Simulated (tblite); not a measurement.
# C2H6FN (SMILES CC(N)F): GFN1-xTB

We compute a geometry optimisation of C2H6FN. The job is set up through a Python script.

Program for the calculation: tblite 0.8.0.

16 further runs of the same task are left out: 16 set aside as unsound or not needed.

### Step 1. The molecule

C2H6FN has 10 atoms, charge 0, and is taken as a singlet. As SMILES, `CC(N)F`. The shape is that of a GFN2-xTB optimisation. This is one conformer, not always the lowest. The run starts from this shape.

Bond lengths: C1–C2 1.530 Å, C2–N3 1.434 Å, C2–F4 1.382 Å, C1–H5 1.088 Å, C1–H6 1.087 Å, C1–H7 1.086 Å, C2–H8 1.099 Å, N3–H9 1.014 Å, N3–H10 1.010 Å. Some angles: C1–C2–N3 116.0°, C1–C2–F4 107.7°, N3–C2–F4 107.1°, C1–C2–H8 111.1°, N3–C2–H8 108.6°, F4–C2–H8 105.8°, C2–C1–H5 109.8°, C2–C1–H6 109.9°, C2–C1–H7 109.8°, C2–N3–H9 110.9°.

### Step 2. A geometry optimisation at GFN1-xTB

Input file geom.xyz:

```xyz
10

C     -0.957030     0.419900    -0.316020
C      0.142760    -0.605140    -0.031640
N      1.334450    -0.094130     0.581310
F      0.515810    -1.166300    -1.238140
H     -0.563820     1.217510    -0.943380
H     -1.320550     0.841610     0.617440
H     -1.781430    -0.059250    -0.836320
H     -0.238490    -1.435050     0.579890
H      1.706490     0.686970     0.052880
H      1.161810     0.193870     1.533980
```

Input file script.py:

```python
"""GFN1-xTB geometry optimisation"""
import json
import numpy as np
from tblite.interface import Calculator
from tblite.interface import symbols_to_numbers
from scipy.optimize import minimize

symbols = list(map(str, np.loadtxt("geom.xyz", skiprows=2, usecols=0, dtype=str, ndmin=1)))
numbers = np.array(symbols_to_numbers(symbols))
positions = np.loadtxt("geom.xyz", skiprows=2, usecols=(1, 2, 3), ndmin=2) / 0.5291772

xtb = Calculator("GFN1-xTB", numbers, positions, charge=0, uhf=0)
xtb.set("verbosity", 0)
xtb.set("accuracy", 0.01)
last, frames, energies, grads = [None], [], [], []

def fun(x):
    xtb.update(x.reshape(-1, 3))
    last[0] = xtb.singlepoint(last[0])
    return float(last[0].get('energy')), last[0].get('gradient').ravel()

def show(x):
    e, g = fun(x)
    frames.append(x.reshape(-1, 3).tolist())
    energies.append(e)
    grads.append(g.reshape(-1, 3).tolist())
    print(f"{len(energies) - 1:4d} {e:16.9f} {np.abs(g).max():12.3e} {np.linalg.norm(g):12.3e}")

print("step      energy/Eh       max grad     grad norm")
show(positions.ravel())
opt = minimize(fun, positions.ravel(), jac=True, method="BFGS", callback=show, options={"gtol": 3e-05, "maxiter": 500})
print("converged:", opt.success, "-", opt.message)
fun(opt.x)
sp = last[0]
final = opt.x.reshape(-1, 3)
print("final geometry (angstrom)")
for s, p in zip(symbols, final * 0.529177210903):
    print(f"{s:<2} {p[0]:12.6f} {p[1]:12.6f} {p[2]:12.6f}")
print(f"Energy: {sp.get('energy') * 2625.4996:.8f} kJ/mol")
eps = np.atleast_2d(sp.get("orbital-energies")) * 27.211386
occ = np.atleast_2d(sp.get("orbital-occupations"))
filled = occ.sum(axis=0) if eps.shape[0] == 1 else occ[0]
homo = np.nonzero(filled > 0.5)[0].max()
print("  MO   occupation   energy/eV")
for i in range(max(0, homo - 4), min(eps.shape[1], homo + 5)):
    print(f"{i + 1:4d} {filled[i]:10.4f} {eps[0, i]:12.4f}")
mu = sp.get("dipole") * 2.541746
print(f"Dipole moment: {np.linalg.norm(mu):.4f} D, components " + " ".join(f"{c:.4f}" for c in mu))
q = sp.get("charges")
print("Charges:", " ".join(f"{s}{i + 1}={c:+.4f}" for i, (s, c) in enumerate(zip(symbols, q))))
out = {k: np.asarray(sp.get(k)).tolist() for k in ("energy", "gradient", "charges", "dipole", "orbital-energies", "orbital-occupations")}
out.update(symbols=symbols, positions=(positions * 0.529177210903).tolist(), final=final.tolist(), frames=frames, step_energies=energies, grads=grads, success=bool(opt.success))
json.dump(out, open("results.json", "w"))
```

On the command line:

```sh
python script.py
```

The program printed:

```text
step      energy/Eh       max grad     grad norm
   0    -15.821204646    5.939e-03    1.195e-02
   1    -15.821309336    2.777e-03    6.510e-03
   2    -15.821370963    1.855e-03    4.743e-03
   3    -15.821401292    1.987e-03    4.874e-03
   4    -15.821447935    1.815e-03    4.529e-03
   5    -15.821487753    1.882e-03    3.962e-03
   6    -15.821508561    1.781e-03    3.732e-03
   7    -15.821539719    1.700e-03    4.027e-03
   8    -15.821572251    1.749e-03    4.327e-03
   9    -15.821599301    1.786e-03    3.548e-03
  10    -15.821614701    1.093e-03    2.363e-03
  11    -15.821622880    1.042e-03    2.134e-03
  12    -15.821632157    1.210e-03    2.582e-03
  13    -15.821646383    1.140e-03    3.191e-03
  14    -15.821663790    1.239e-03    3.141e-03
  15    -15.821676065    8.568e-04    2.155e-03
  16    -15.821681919    5.397e-04    1.383e-03
  17    -15.821684778    4.743e-04    1.260e-03
  18    -15.821687590    4.843e-04    1.257e-03
  19    -15.821690325    4.879e-04    1.140e-03
  20    -15.821692343    4.224e-04    9.295e-04
  21    -15.821693650    4.236e-04    7.786e-04
  22    -15.821694611    2.610e-04    6.923e-04
  23    -15.821695414    2.559e-04    6.489e-04
  24    -15.821696178    2.451e-04    6.788e-04
  25    -15.821697124    3.518e-04    8.026e-04
  26    -15.821698521    4.736e-04    9.858e-04
  27    -15.821700441    5.326e-04    1.107e-03
  28    -15.821702561    4.817e-04    1.074e-03
  29    -15.821704532    3.884e-04    1.019e-03
  30    -15.821706534    4.593e-04    1.103e-03
  31    -15.821709097    4.898e-04    1.267e-03
  32    -15.821712137    4.879e-04    1.279e-03
  33    -15.821714583    4.157e-04    1.036e-03
  34    -15.821716147    4.263e-04    8.756e-04
  35    -15.821717591    4.825e-04    9.677e-04
  36    -15.821719666    5.000e-04    1.230e-03
  37    -15.821722825    6.942e-04    1.479e-03
  38    -15.821726677    7.451e-04    1.482e-03
  39    -15.821730173    6.270e-04    1.252e-03
  40    -15.821732982    5.495e-04    1.077e-03
  41    -15.821735074    4.929e-04    9.422e-04
  42    -15.821736438    3.156e-04    6.728e-04
  43    -15.821737040    1.442e-04    3.927e-04
  44    -15.821737273    1.124e-04    2.703e-04
  45    -15.821737390    9.202e-05    2.351e-04
  46    -15.821737482    7.385e-05    2.181e-04
  47    -15.821737591    9.945e-05    2.293e-04
  48    -15.821737706    1.225e-04    2.217e-04
  49    -15.821737810    1.493e-04    2.380e-04
  50    -15.821737901    1.445e-04    2.312e-04
  51    -15.821738002    1.158e-04    2.318e-04
  52    -15.821738151    1.090e-04    2.992e-04
  53    -15.821738374    1.277e-04    3.422e-04
  54    -15.821738616    1.385e-04    3.447e-04
  55    -15.821738803    1.204e-04    2.996e-04
  56    -15.821738965    1.424e-04    3.028e-04
  57    -15.821739201    1.411e-04    3.860e-04
  58    -15.821739575    2.120e-04    5.063e-04
  59    -15.821740149    3.242e-04    6.128e-04
  60    -15.821740876    3.660e-04    6.375e-04
  61    -15.821741632    3.009e-04    5.902e-04
  62    -15.821742416    2.033e-04    5.661e-04
  63    -15.821743143    2.384e-04    5.573e-04
  64    -15.821743783    2.327e-04    4.615e-04
  65    -15.821744157    1.255e-04    2.501e-04
  66    -15.821744264    5.620e-05    1.213e-04
  67    -15.821744285    4.588e-05    1.037e-04
  68    -15.821744305    3.233e-05    9.122e-05
  69    -15.821744332    3.306e-05    8.782e-05
  70    -15.821744351    1.967e-05    4.219e-05
converged: True - Optimization terminated successfully.
final geometry (angstrom)
C     -0.935243     0.413230    -0.292389
C      0.141890    -0.634973    -0.032111
N      1.318211    -0.095134     0.599010
F      0.530204    -1.139842    -1.243808
H     -0.523173     1.224295    -0.891502
H     -1.297346     0.814713     0.652564
H     -1.764908    -0.041298    -0.831569
H     -0.244634    -1.480783     0.555600
H      1.709686     0.620369    -0.003473
H      1.065313     0.319414     1.487677
Energy: -41539.98346573 kJ/mol
  MO   occupation   energy/eV
   9     2.0000     -14.3213
  10     2.0000     -14.2181
  11     2.0000     -13.4587
  12     2.0000     -13.0937
  13     2.0000     -11.4597
  14     0.0000      -3.6835
  15     0.0000      -3.1757
  16     0.0000      -2.9336
  17     0.0000      -2.0697
Dipole moment: 3.4735 D, components -1.6159 2.4836 1.8126
Charges: C1=-0.1200 C2=+0.3463 N3=-0.4880 F4=-0.2939 H5=+0.0441 H6=+0.0331 H7=+0.0480 H8=+0.0253 H9=+0.2072 H10=+0.1979
```

It took 1.8 s on 1 thread of Intel Xeon at 2.70GHz, shared host.

The path in brief:

| step | energy from the first frame kept (eV) | largest force (eV/Å) |
| --- | --- | --- |
| 0 | 0.0000 | 0.3309 |
| 3 | -0.0054 | 0.1147 |
| 6 | -0.0083 | 0.0961 |
| 9 | -0.0107 | 0.1101 |
| 12 | -0.0116 | 0.0644 |
| 15 | -0.0128 | 0.0610 |
| 18 | -0.0131 | 0.0259 |
| 21 | -0.0133 | 0.0240 |
| 24 | -0.0134 | 0.0156 |
| 27 | -0.0135 | 0.0276 |
| 30 | -0.0137 | 0.0261 |
| 33 | -0.0139 | 0.0242 |
| 36 | -0.0140 | 0.0314 |
| 39 | -0.0143 | 0.0323 |
| 42 | -0.0145 | 0.0187 |
| 45 | -0.0145 | 0.0057 |
| 48 | -0.0145 | 0.0063 |
| 51 | -0.0145 | 0.0070 |
| 54 | -0.0145 | 0.0103 |
| 57 | -0.0145 | 0.0087 |
| 60 | -0.0146 | 0.0211 |
| 63 | -0.0147 | 0.0125 |
| 66 | -0.0147 | 0.0032 |
| 69 | -0.0147 | 0.0025 |
| 70 | -0.0147 | 0.0012 |

After the run. Bond lengths: C1–C2 1.525 Å, C2–N3 1.440 Å, C2–F4 1.369 Å, C1–H5 1.089 Å, C1–H6 1.089 Å, C1–H7 1.089 Å, C2–H8 1.100 Å, N3–H9 1.014 Å, N3–H10 1.013 Å. Some angles: C1–C2–N3 113.2°, C1–C2–F4 107.6°, N3–C2–F4 107.1°, C1–C2–H8 111.8°, N3–C2–H8 109.9°, F4–C2–H8 106.8°, C2–C1–H5 109.8°, C2–C1–H6 109.9°, C2–C1–H7 109.6°, C2–N3–H9 108.6°.

### Step 3. Outcome

At GFN1-xTB:

```
               quantity         value
total energy at the end  -15.82174 Eh
          dipole moment        3.47 D
            HOMO energy     -11.46 eV
            LUMO energy      -3.68 eV
          HOMO–LUMO gap       7.78 eV
```

At the final geometry: Bond lengths: C1–C2 1.525 Å, C2–N3 1.440 Å, C2–F4 1.369 Å, C1–H5 1.089 Å, C1–H6 1.089 Å, C1–H7 1.089 Å, C2–H8 1.100 Å, N3–H9 1.014 Å, N3–H10 1.013 Å. Some angles: C1–C2–N3 113.2°, C1–C2–F4 107.6°, N3–C2–F4 107.1°, C1–C2–H8 111.8°, N3–C2–H8 109.9°, F4–C2–H8 106.8°, C2–C1–H5 109.8°, C2–C1–H6 109.9°, C2–C1–H7 109.6°, C2–N3–H9 108.6°. The optimisation took 70 steps and changed the energy by -0.015 eV. Mulliken charges run from -0.49 on N3 to +0.35 on C2.
